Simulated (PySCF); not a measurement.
Gas-phase reaction: 5 CHF ⇌ 2 HF + CHF₃ + C₄H₂

Computed with PySCF and rigid-rotor harmonic-oscillator thermochemistry at 1 bar. † marks an energy on the PBE0/def2-TZVP geometry and frequencies; other levels use their own. 6-31G* has spherical d functions here. All species are closed-shell singlets. CHF: computed as isolated molecules; such fragments, hydroxides, amides, oligomers or adducts are transient or little studied in the gas.

LDA/def2-TZVP† gives ΔH°(298 K) = -1683 kJ.

Q: What do PBE0/def2-TZVP, HF/6-31G*, PBE0/def2-QZVP† give?

A: PBE0/def2-TZVP: -1541 kJ; HF/6-31G*: -1273 kJ; PBE0/def2-QZVP†: -1556 kJ. For scale, ΔH°(298 K) is -1683 kJ at this level, -1451 kJ at ωB97M-V/def2-TZVP†, and runs from -1683 to -1273 kJ over the 20 levels computed.
